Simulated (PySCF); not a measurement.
Lewis adducts of Ga(H)3. Gas-phase values, no solvent. One relaxed conformer stands for each flexible species; it need not be the lowest. Strings in code marks are SMILES.

A: free base S(CH3)2 (`CSC`)
B: free base NCH (`N#C`)
C: free Lewis acid
D: adduct with N(CH3)3 ([Ga(H)3(N(CH3)3)])
E: free base pyridine (`c1ccncc1`)
F: adduct with CO ([Ga(H)3(CO)])

**Question.** Put the candidates in order of dipole moment, lowest first, for PBE-D3(BJ)/def2-TZVP // PBE0-D3(BJ)/def2-SVP (PySCF).

**Answer.** C (0.00 D), A (1.51 D), F (1.74 D), E (2.15 D), B (2.94 D), D (4.61 D)
